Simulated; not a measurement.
Input file for the program: R-CCSD(T)/aug-cc-pVDZ on CH4O (SMILES CO) with ghost functions.

Input:
```yaml
crystal:
  periodic: [false, false, false]
  atoms:
    - {symbol: C, position_ang: [-0.09390694, -0.33418614, 4.40866402]}
    - {symbol: O, position_ang: [-0.19421357, 0.71228865, 3.43694776]}
    - {symbol: H, position_ang: [0.26024944, 0.05404382, 5.36591597]}
    - {symbol: H, position_ang: [0.63465020, -1.04526383, 4.02527475]}
    - {symbol: H, position_ang: [-1.04934873, -0.84535936, 4.54839251]}
    - {symbol: H, position_ang: [-0.84373899, 1.36170602, 3.72500105]}
basis:
  gaussian:
    orbitals: aug-cc-pVDZ
    ghost_atoms:
      - {symbol: C, position_ang: [-0.11277620, -0.62852428, -0.25597982]}
      - {symbol: N, position_ang: [-0.13684190, -0.18249042, 0.81773471]}
      - {symbol: H, position_ang: [-0.16687266, 0.19862720, 1.76612103]}
magnetization: {spin_polarized: false}
correlation: {method: ccsd_t, electrons: outside_noble_gas}
scf: {lower_state_search: off}
```

Program output:

```
WARN dft: RAYON_NUM_THREADS=1 ignored (pool sized by the plan → 1); use --threads N
Functional definition: HF
these checks for a lower state are left out or cut short: stability, starts, cluster_reference, orbital_swaps, neighbouring_geometries, increment
integrals: 0.27 GiB planned
1130 factors; integrals over basis functions are off by at most 8.9e-4 eV
mean field: 0.27 GiB planned
mean field evaluation 1: about -3129.0660 eV, gradient 3.0e1 eV
mean field evaluation 2: about -3129.0662 eV, gradient 3.0e1 eV
mean field evaluation 4: about -3130.9656 eV, gradient 2.7e0 eV
mean field evaluation 8: about -3130.9870 eV, gradient 1.0e-4 eV
mean field -3130.98699551 eV, -115.0616498256 hartree, gradient 1.1e-6 eV, S^2 0.000000; 0 other end points of the search recorded, 0 dependent functions left out
2 core orbitals not correlated
reference -3130.98699551 eV, -115.0616498256 hartree; 7, 7 occupied and 128, 128 virtual orbitals, 1130 factors
second order -9.83167599 eV of doubles, -0.00000000 eV of singles
coupled cluster: 0.82 GiB planned
cycle   1  -10.15960546 eV  change   -3.3e-1 eV  update   6.8e-2
cycle   2  -10.40388054 eV  change   -2.4e-1 eV  update   1.9e-2
cycle   3  -10.46600912 eV  change   -6.2e-2 eV  update   9.2e-3
cycle   4  -10.46391050 eV  change    2.1e-3 eV  update   1.9e-3
cycle   5  -10.46386369 eV  change    4.7e-5 eV  update   7.2e-4
cycle   6  -10.46412734 eV  change   -2.6e-4 eV  update   2.3e-4
cycle   7  -10.46405717 eV  change    7.0e-5 eV  update   8.2e-5
cycle   8  -10.46402838 eV  change    2.9e-5 eV  update   3.0e-5
cycle   9  -10.46403055 eV  change   -2.2e-6 eV  update   1.1e-5
perturbative correction -0.28909204 eV, -0.0106239365 hartree
Total energy: -3141.74011810 eV, -115.4568197921 hartree
Checks for a lower state left out: stability, starts, cluster_reference, orbital_swaps, neighbouring_geometries, increment
```

The run converged.

Cost: very roughly 20 core-seconds.
